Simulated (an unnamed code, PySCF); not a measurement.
Pair of molecules: CH4 (SMILES C) (first 5 atoms) with C2H6 (SMILES CC); geometry from B3LYP-D3(BJ)/def2-TZVP.
(charge 0, multiplicity 1):
```xyz
13

C     -0.028     0.023     0.129
H     -0.985    -0.496     0.093
H      0.267     0.311    -0.879
H     -0.119     0.912     0.751
H      0.727    -0.638     0.554
C     -0.396    -0.656     3.932
C      0.431     0.627     3.906
H      0.201    -1.505     4.270
H     -0.783    -0.897     2.941
H     -1.250    -0.564     4.607
H      0.816     0.871     4.898
H     -0.166     1.476     3.566
H      1.285     0.535     3.233
```

Interaction energies are E(AB) − E(A) − E(B) at the monomers' geometry in the complex; basis-set methods are counterpoise corrected.

Cores are frozen in the correlated methods.

Codes used: unnamed code; PySCF for the dispersion terms. Values without a source in brackets are computed.

| level | interaction energy (meV) |
|---|---|
| HF/aug-cc-pVDZ | 26.5 |
| SVWN5/def2-TZVPPD | -58.0 |
| BLYP-D4/def2-TZVPPD | -24.2 |
| r2SCAN-D4/def2-TZVPPD | -29.9 |
| B97M-V/def2-TZVPPD | -29.8 |
| B3LYP/def2-TZVPPD | 21.4 |
| PBE0/def2-TZVPPD | -2.6 |
| CAM-B3LYP/def2-TZVPPD | 1.1 |
| B2PLYP/def2-TZVPPD | … |

Task: Fill in the missing entries.

Result: 
- B2PLYP/def2-TZVPPD, interaction energy (meV): -0.1
